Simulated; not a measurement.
Eight cases of atomisation energy of first-row species (electronic energies, kJ/mol), geometries: B3LYP-D3(BJ)/def2-TZVP. Functionals by the program in def2-TZVPD; columns hold the difference against the high level (AFQMC by cisd_afqmc): A = CCSD(T)/CBS(cc-pVQZ,cc-pV5Z) + [CCSDT(Q) - CCSD(T)]/cc-pV5Z + [FCI - CCSDT(Q)]/cc-pVTZ + core + X2C; B = CCSD(T)/CBS(cc-pVQZ,cc-pV5Z) + [CCSDT(Q) - CCSD(T)]/cc-pVDZ + core + X2C; C = CCSD(T)/CBS(cc-pVQZ,cc-pV5Z) + [CCSDT(Q) - CCSD(T)]/cc-pVQZ + [CCSDTQ - CCSDT(Q)]/cc-pVDZ + core + X2C; D = CCSD(T)/CBS(cc-pVQZ,cc-pV5Z) + [CCSDT(Q) - CCSD(T)]/cc-pVTZ + [CCSDTQ - CCSDT(Q)]/cc-pVDZ + core + X2C; E = CCSD(T)/CBS(cc-pVTZ,cc-pVQZ) + [CCSDT(Q) - CCSD(T)]/cc-pVDZ + core + X2C; F = CCSD(T)/CBS(cc-pVTZ,cc-pVQZ) + [CCSDT(Q) - CCSD(T)]/cc-pVTZ + [CCSDTQ - CCSDT(Q)]/cc-pVDZ + core + X2C. The cases were drawn at random from those of this class that have a high level and all functionals, leaving out states under which another spin lies or may lie. Left out are anions, K, Ca, elements past Kr, ionisation of Li, Na and Mg, pi-pi* triplets of linear molecules and other triplets made from a closed-shell parent. Runs that doubt their state, and full CI more than 15 mEh from coupled cluster, are set aside; a case stays where another high level and all functionals remain. AFQMC serves as high level only in triple zeta or larger, with a steady walk, a bar under 0.8 kcal/mol and agreement with other high levels or trials where they ran; where none ran, an unstable determinant or (outside 3d species) a high T1 diagnostic also bars it, so strongly correlated cases are thinned. No case was kept or dropped by the size of a functional's miss. Each difference is the functional minus the high level; affinities count positive where energy is released, gaps as the second state minus the first. UHF or UKS for unpaired electrons; spin-orbit terms are left out. CBS(X,Y): correlation extrapolated as X^-3, Hartree-Fock from the larger set (Q,5: extrapolated as (X+1)exp(-9√X)). A bracket is a step between two methods taken in the basis named. Functionals run without relativity, which enters their misses. 'core' is core correlation in cc-pwCVTZ, 'X2C' scalar relativity in cc-pVTZ-DK, both at CCSD(T). Full CI freezes restricted core orbitals, also for open shells; the composite that ends in it estimates full CI at the basis-set limit. Where a partner has so few electrons that a lower coupled-cluster level is exact, that level stands in.

```tsv
case	level	value
C2H6O2 (SMILES OCCO)	E	3813.6
C2H3O2 (SMILES O=CO[CH2], doublet)	E	2842.9
NH (SMILES [NH], triplet)	A	347.8
CHN (SMILES C#N)	C	1309.4
CH3NO (SMILES NC=O)	B	2378.6
C2H4N (SMILES [CH]1CN1, doublet)	E	2545.3
BNH3 (SMILES [BH]N, doublet)	F	1630.4
H2O2 (hydrogen peroxide, SMILES OO)	D	1126.2
```

Problem. Predict the difference of PBE, wB97M-V, CAM-B3LYP for each case and sum up.

Solution. 
| case | PBE | wB97M-V | CAM-B3LYP |
|---|---|---|---|
| C2H6O2 (SMILES OCCO) | 57.3 | -11.4 | -12.0 |
| C2H3O2 (SMILES O=CO[CH2], doublet) | 122.1 | 3.2 | 11.2 |
| NH (SMILES [NH], triplet) | 21.3 | 6.8 | 14.8 |
| CHN (SMILES C#N) | 54.0 | 1.9 | -1.8 |
| CH3NO (SMILES NC=O) | 92.9 | 7.7 | 13.4 |
| C2H4N (SMILES [CH]1CN1, doublet) | 103.4 | 12.2 | 19.4 |
| BNH3 (SMILES [BH]N, doublet) | 48.2 | 10.6 | 29.3 |
| H2O2 (hydrogen peroxide, SMILES OO) | 48.0 | -6.7 | -10.0 |
PBE: mean +68.4, mean absolute 68.4, median absolute 55.7, largest +122.1; wB97M-V: mean +3.0, mean absolute 7.6, median absolute 7.3, largest +12.2; CAM-B3LYP: mean +8.0, mean absolute 14.0, median absolute 12.7, largest +29.3 kJ/mol. PBE lies above in 8 and below in 0 of the eight.
